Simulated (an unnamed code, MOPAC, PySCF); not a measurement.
Pair of molecules: HCl (SMILES Cl) (first 2 atoms) with H2S (SMILES S); geometry from B3LYP-D3(BJ)/def2-TZVP.
(charge 0, multiplicity 1):
```xyz
5

Cl    -0.235     0.316    -0.702
H     -0.512     0.486     0.557
S     -0.904     0.614     2.908
H      0.390     0.380     3.183
H     -1.219    -0.690     2.972
```

Interaction energies are E(AB) − E(A) − E(B) at the monomers' geometry in the complex; basis-set methods are counterpoise corrected. Rows marked so take none.

Correlated levels freeze the cores. CBS(a, b) extrapolates the correlation energy as X⁻³ and adds the Hartree–Fock energy of set b. Rows in 6-31G* carry no dispersion term and start afresh at each structure (6-31G* with six Cartesian d functions). The state that PM3 reach isn't checked.

Run with the unnamed code (Gaussian orbitals); MOPAC for PM3 (differences of heats of formation); PySCF for 6-31G* rows, M06-2X, the dispersion terms.

```csv
level,interaction energy (meV)
PM3,-181.3
HF/6-31G* (no counterpoise),-55.0
HF/aug-cc-pV(T+d)Z,-29.4
PBE-D3(BJ)/def2-TZVPPD,-217.1
revPBE/def2-TZVPPD,-113.8
M06-2X/def2-TZVPPD,-140.9
CAM-B3LYP-D3(BJ)/def2-TZVPPD,-169.6
MP2/aug-cc-pV(T+d)Z,-159.2
"MP2/CBS(aug-cc-pV(T+d)Z, aug-cc-pV(Q+d)Z) + ΔCCSD(T)/aug-cc-pV(T+d)Z",…
```

### Question
What belongs in the gaps?

### Answer

- MP2/CBS(aug-cc-pV(T+d)Z, aug-cc-pV(Q+d)Z) + ΔCCSD(T)/aug-cc-pV(T+d)Z, interaction energy (meV): -149.7

The unnamed code is a program for electronic structure.
